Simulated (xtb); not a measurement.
Species: C2H7N, SMILES `CCN` (charge 0, multiplicity 1).

Task: Give a relaxed geometry from GFN2-xTB (xtb 6.7.1).

Result: Several could match; the one computed here: the end point of this relaxation (other conformers can exist; outside a Z-matrix the atoms follow the SMILES, hydrogens last).
Z-matrix (Å, degrees):
```
C
H 1 1.0935
H 1 1.0935 2 107.97
N 1 1.4521 2 107.38 3 115.51
H 4 1.0152 1 110.07 2 -178.84
H 4 1.0152 5 107.42 1 119.84
C 1 1.5316 2 109.55 3 -119.25
H 7 1.0869 1 110.42 2 59.13
H 7 1.0891 8 108.49 1 121.18
H 7 1.0891 8 108.49 9 117.64
```
